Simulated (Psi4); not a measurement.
Li (SMILES [Li-]), charge -1, singlet (a gas-phase anion, which may not be bound at this level).

The Psi4 input:
```
memory 2 GB

molecule mol {
-1 1
  Li    0.000000    0.000000    0.000000
}

set basis aug-cc-pvdz
set reference uks

energy('tpss')
print_variables()
```

What number of basis functions does TPSS/aug-cc-pVDZ (Psi4) give?

23

What is the computed total energy (TPSS/aug-cc-pVDZ)?

-7.5102 Eh

A gas-phase anion may not be bound at this level; its values then depend on the basis.
